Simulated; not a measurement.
Input (B3LYP/def2-TZVPD):

Input:
```yaml
crystal:
  periodic: [false, false, false]
  atoms:
    - {symbol: C, position_ang: [-0.01039700, 0.04948473, 0.04581695]}
    - {symbol: C, position_ang: [0.04562202, 0.74152005, 1.29268063]}
    - {symbol: C, position_ang: [-0.01671205, -0.74121037, 1.32473380]}
    - {symbol: C, position_ang: [0.71188699, 0.03234486, -1.25579947]}
    - {symbol: C, position_ang: [-0.80282912, 0.06363022, -1.21668527]}
    - {symbol: H, position_ang: [0.72740551, 1.45715498, 1.72579549]}
    - {symbol: H, position_ang: [-0.95012484, -1.21444087, 1.61781362]}
    - {symbol: H, position_ang: [0.87066798, -1.30201312, 1.60781105]}
    - {symbol: H, position_ang: [1.18804037, -0.89298083, -1.55656501]}
    - {symbol: H, position_ang: [1.23209161, 0.93132286, -1.56122286]}
    - {symbol: H, position_ang: [-1.33361655, -0.83962603, -1.48896764]}
    - {symbol: H, position_ang: [-1.29988894, 0.98596608, -1.48914431]}
basis:
  gaussian:
    orbitals: def2-TZVPD
hamiltonian:
  xc: {name: B3LYP}
magnetization: {spin_polarized: true, initial_magnetization: 1}
output: {forces: true}
```

End of the output:

```
WARN dft: RAYON_NUM_THREADS=4 ignored (pool sized by the plan → 4); use --threads N
Functional definition: B3LYP
integrals: 0.14 GiB planned
1227 factors; their error is unknown
mean field: 1.99 GiB planned
mean field evaluation 1: about -5285.7485 eV, gradient 4.8e1 eV
mean field evaluation 2: about -5273.8834 eV, gradient 6.8e1 eV
mean field evaluation 4: about -5297.1361 eV, gradient 4.5e0 eV
mean field evaluation 8: about -5297.2236 eV, gradient 6.9e-2 eV
mean field evaluation 16: about -5297.1834 eV, gradient 2.3e-4 eV
mean field -5297.18338048 eV, -194.6678986729 hartree, gradient 6.1e-5 eV, S^2 0.753994; 0 other end points of the search recorded, 0 dependent functions left out
the calculation of the forces begins
reference -5297.18368641 eV, -194.6679099157 hartree; 19, 18 occupied and 229, 230 virtual orbitals, 1227 factors
Total energy: -5297.18368641 eV, -194.6679099157 hartree
Atom 0 at    -0.010397     0.049485     0.045817 Å, force    -0.001849    -0.000106     0.002072 eV/Å
Atom 1 at     0.045622     0.741520     1.292681 Å, force     0.004583     0.009565     0.021347 eV/Å
Atom 2 at    -0.016712    -0.741210     1.324734 Å, force    -0.003245    -0.012407     0.021128 eV/Å
Atom 3 at     0.711887     0.032345    -1.255799 Å, force     0.009497     0.003318    -0.020604 eV/Å
Atom 4 at    -0.802829     0.063630    -1.216685 Å, force    -0.010159     0.001641    -0.017957 eV/Å
Atom 5 at     0.727406     1.457155     1.725795 Å, force     0.003563     0.013445     0.011980 eV/Å
Atom 6 at    -0.950125    -1.214441     1.617814 Å, force    -0.005761    -0.007744     0.011176 eV/Å
Atom 7 at     0.870668    -1.302013     1.607811 Å, force     0.005193    -0.008309     0.011648 eV/Å
Atom 8 at     1.188040    -0.892981    -1.556565 Å, force     0.009106    -0.006501    -0.010751 eV/Å
Atom 9 at     1.232092     0.931323    -1.561223 Å, force     0.008752     0.006173    -0.010500 eV/Å
Atom 10 at    -1.333617    -0.839626    -1.488968 Å, force    -0.010439    -0.005957    -0.010101 eV/Å
Atom 11 at    -1.299889     0.985966    -1.489144 Å, force    -0.009240     0.006882    -0.009437 eV/Å
Dipole moment:     0.096423    -0.066609    -0.097469 e Å
```
